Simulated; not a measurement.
Program: an electronic-structure code.

A structure relaxed at PBE0-D4/def2-TZVP, charge 0, multiplicity 1:

| atom | x (Å) | y (Å) | z (Å) |
| --- | --- | --- | --- |
| N1 | -0.454 | 0.761 | 0.741 |
| C2 | 0.018 | -0.212 | -0.074 |
| C3 | 0.394 | -1.115 | -0.757 |
| F4 | 0.802 | -2.083 | -1.493 |
| H5 | -1.016 | 1.454 | 0.270 |
| H6 | 0.256 | 1.195 | 1.313 |

Q: Give its formula and SMILES.

A: C2H2FN, `NC#CF`.

Q: Point group (tolerance 0.08 Å, 0.16 Å for H)?

A: Cs.

Q: Summarise the bond lengths by kind.

A: 1 × C–N 1.354 Å; 2 × H–N 1.010 Å; 1 × C–C 1.193 Å; 1 × C–F 1.282 Å.

Wall time of a run on this molecule: PBE0-D4/def2-TZVP vibrational analysis, 45 s. It ran on 2 threads of Intel Xeon 6975P-C. Shared host; development build.
